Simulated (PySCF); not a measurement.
Gas-phase reaction: t-C₂H₂Cl₂ + 3 CH₂Cl → 5 Cl + C₅H₈ (cyclic)

Computed with PySCF and rigid-rotor harmonic-oscillator thermochemistry at 1 bar. † marks an energy on the PBE0/def2-TZVP geometry and frequencies; other levels use their own. MP2 freezes the core. 6-31G* has spherical d functions here. Open shells (unrestricted): CH₂Cl (multiplicity 2), Cl (multiplicity 2); the rest are closed-shell singlets. Spin-orbit splitting is ignored; it lowers the true energy and changes the entropy of Cl. B3LYP is the form with VWN-RPA correlation. CH₂Cl: computed as isolated molecules; such fragments, hydroxides, amides, oligomers or adducts are transient or little studied in the gas. MP2 isn't extrapolated to the basis-set limit. Warning, point group unlike the PBE0 one: CH₂Cl (B3LYP/6-31G*).

| level | ΔH°(298 K), kJ |
|---|---|
| B3LYP/6-31G* | 258 |
| BLYP/def2-TZVP† | ___ |
| MP2/def2-TZVPP† | 296 |
| PBE/def2-SVP | 348 |
| r2SCAN/def2-TZVP† | ___ |
| ωB97M-V/def2-TZVP† | ___ |
| ωB97X-V/def2-TZVP† | 313 |

Task: Some entries are withheld; supply them.

Result: 
- BLYP/def2-TZVP†, ΔH°(298 K), kJ: 341
- r2SCAN/def2-TZVP†, ΔH°(298 K), kJ: 385
- ωB97M-V/def2-TZVP†, ΔH°(298 K), kJ: 322
